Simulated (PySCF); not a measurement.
# C2H7P (SMILES CPC) at 6 levels

Aim: a comparison of 6 runs (HF/STO-3G, B3LYP/6-31G*, B2PLYP/6-311+G**, wB97M-V/6-311+G**, wB97X/6-311+G**, SCS-MP2/6-311+G**) of C2H7P. The job is set up through a Python script.

The calculation is run with PySCF 2.14.0.

1 further run of the same task is left out (set aside as unsound or not needed).

**1. The system as given**

C2H7P: 10 atoms, total charge 0, spin state singlet. SMILES: `CPC`. The C1–H6 distance was set to 2.403 Å, away from the relaxed value. At this shape a bond of the SMILES string is far longer than usual.

Bond lengths: C1–P2 1.844 Å, P2–C3 1.844 Å, C1–H4 1.092 Å, C1–H5 1.092 Å, P2–H7 1.422 Å, C3–H8 1.092 Å, C3–H9 1.092 Å, C3–H10 1.092 Å. Some angles: C1–P2–C3 100.2°, C1–P2–H7 97.1°, C3–P2–H7 97.1°, P2–C1–H4 113.1°, P2–C1–H5 109.3°, P2–C3–H8 108.8°, P2–C3–H9 109.3°, P2–C3–H10 113.1°, H4–C1–H5 109.1°, H8–C3–H9 107.6°.

**2. A single-point energy at HF/STO-3G (run 1)**

Input file job.py:

```python
from pyscf import gto, scf

molecule = gto.M(
    atom='''
C      0.114338     0.554735    -3.241417
P      3.103185     1.101319    -1.536619
C      3.118511    -1.662802     0.584163
H     -0.084688    -1.381327    -3.926424
H     -0.005849     1.851314    -4.841580
H     -3.351524     1.487366    -0.459241
H      4.742258     0.090032    -3.409981
H      1.718885    -1.368345     2.072493
H      4.965888    -1.818667     1.489153
H      2.693266    -3.432020    -0.388573
''',
    charge=0,
    basis='sto-3g',
    spin=0,
    verbose=3,
    max_memory=1860,
    unit='bohr',
)

mf = scf.RHF(molecule)
mf.conv_tol = 1e-10
mf.kernel()
if not mf.converged:
    mf = mf.newton().run(mf.mo_coeff, mf.mo_occ)

e_final = mf.e_tot
print('E(%s) = %.9f' % ('HF', e_final))
```

Run with:

```console
$ OMP_NUM_THREADS=1 python job.py
```

The program printed:

```text
converged SCF energy = -415.48587287399
E(HF) = -415.485872874
```

It took 0.68 s on 1 thread of Arm Neoverse V1, shared host; peak memory 0.1 GiB.

**3. The energy at B3LYP/6-31G(d) (spherical functions) (run 2)**

Input file input.py:

```python
from pyscf import gto, dft

molecule = gto.Mole()
molecule.atom = '''
C    0.060505   0.293553  -1.715284
P    1.642135   0.582793  -0.813144
C    1.650245  -0.879917   0.309126
H   -0.044815  -0.730967  -2.077774
H   -0.003095   0.979673  -2.562054
H   -1.773550   0.787080  -0.243020
H    2.509495   0.047643  -1.804484
H    0.909595  -0.724097   1.096716
H    2.627835  -0.962397   0.788026
H    1.425215  -1.816147  -0.205624
'''
molecule.basis = '6-31g*'
molecule.charge = 0
molecule.spin = 0
molecule.verbose = 3
molecule.max_memory = 1860
molecule.build()

myscf = dft.RKS(molecule)
myscf.xc = 'b3lyp'
myscf.conv_tol = 1e-10
myscf.grids.level = 5
myscf.kernel()
if not myscf.converged:
    myscf = myscf.newton().run(myscf.mo_coeff, myscf.mo_occ)

etot = myscf.e_tot
print(f'total energy: {etot:.8f} hartree')
```

Run with:

```console
$ OMP_NUM_THREADS=1 python input.py
```

The program printed:

```text
converged SCF energy = -421.597445567074
total energy: -421.59744557 hartree
```

Wall time 14 s (1 thread of Arm Neoverse V1, shared host); peak memory 0.32 GiB.

Runs 3 to 5 aren't shown in full; the table further down has their settings and results.

**4. A single-point energy at SCS-MP2/6-311+G(d,p) (run 6)**

Input file calc.py:

```python
from pyscf import gto, scf, mp

mol = gto.Mole()
mol.atom = '''
C        0.060505       0.293553      -1.715284
P        1.642135       0.582793      -0.813144
C        1.650245      -0.879917       0.309126
H       -0.044815      -0.730967      -2.077774
H       -0.003095       0.979673      -2.562054
H       -1.773550       0.787080      -0.243020
H        2.509495       0.047643      -1.804484
H        0.909595      -0.724097       1.096716
H        2.627835      -0.962397       0.788026
H        1.425215      -1.816147      -0.205624
'''
mol.verbose = 3
mol.basis = '6-311+g**'
mol.spin = 0
mol.max_memory = 1860
mol.charge = 0
mol.build()

hf = scf.RHF(mol)
hf.conv_tol = 1e-10
hf.kernel()
if not hf.converged:
    hf = hf.newton().run(hf.mo_coeff, hf.mo_occ)

pt = mp.MP2(hf, frozen=7).run()
e_tot = hf.e_tot + 1.2 * pt.e_corr_os + pt.e_corr_ss / 3
print(f'total energy: {e_tot:.8f} hartree')
```

Run with:

```console
$ OMP_NUM_THREADS=1 python calc.py
```

The program printed:

```text
converged SCF energy = -420.370577440563
E(RMP2) = -420.828066254669  E_corr = -0.457488814106076
E(SCS-RMP2) = -420.839133218054  E_corr = -0.468555777491231
total energy: -420.83913322 hartree
```

Run time: 4.5 s. Hardware: 1 thread of Arm Neoverse V1, shared host; peak memory 0.35 GiB.

**5. All runs side by side**

| run | level | integration grid | frozen core orbitals | energy (Eh) | dipole moment (D) of the reference | HOMO energy (eV) | LUMO energy (eV) | wall time |
| --- | --- | --- | --- | --- | --- | --- | --- | --- |
| 1 | HF/STO-3G | – | – | -415.485873 | 1.37 | -6.00 | 3.46 | 0.68 s |
| 2 | B3LYP/6-31G* (spherical functions) | 5 | – | -421.597446 | 2.03 | -6.51 | -3.18 | 14 s |
| 3 | B2PLYP/6-311+G** | 5 | 7 | -421.394538 | 2.23 | -7.80 | -2.15 | 32 s |
| 4 | wB97M-V/6-311+G** | 5 | – | -421.536170 | 1.98 | -8.97 | -1.50 | 2.5 min |
| 5 | wB97X/6-311+G** | 5 | – | -421.589024 | 2.12 | -9.15 | -1.41 | 49 s |
| 6 | SCS-MP2/6-311+G** | – | 7 | -420.839133 | 2.75 | -9.05 | -0.02 | 4.5 s |

**6. What came out**

| quantity | value |
| --- | --- |
| run 6: total energy | -420.83913 Eh |
| run 6: dipole moment (Hartree–Fock density) | 2.75 D |
| run 6: HOMO energy (Hartree–Fock orbitals) | -9.05 eV |
| run 6: LUMO energy (Hartree–Fock orbitals) | -0.02 eV |
| run 6: HOMO–LUMO gap (Hartree–Fock orbitals) | 9.03 eV |
| run 6: correlation energy (7 core orbitals frozen) | -468.6 mEh |

**Reading.** Over runs 1, 2, 3, 4, 5 the dipole moment (its size) runs from 1.37 D (HF/STO-3G) to 2.23 D (B2PLYP/6-311+G**). The two ends differ in method and basis. A double hybrid's value is that of its SCF part. Over runs 1, 2, 3, 4, 5 the HOMO–LUMO gap runs from 3.33 eV (B3LYP/6-31G*) to 9.46 eV (HF/STO-3G). Totals of different functionals can't be ranked against each other. In run 1 the basis is minimal, so the values are rough. In runs 1, 2, 3, 4, 5, 6 a closed-shell determinant meets a far-stretched bond, which it describes badly. All runs together took 4.2 min, the longest 2.5 min.
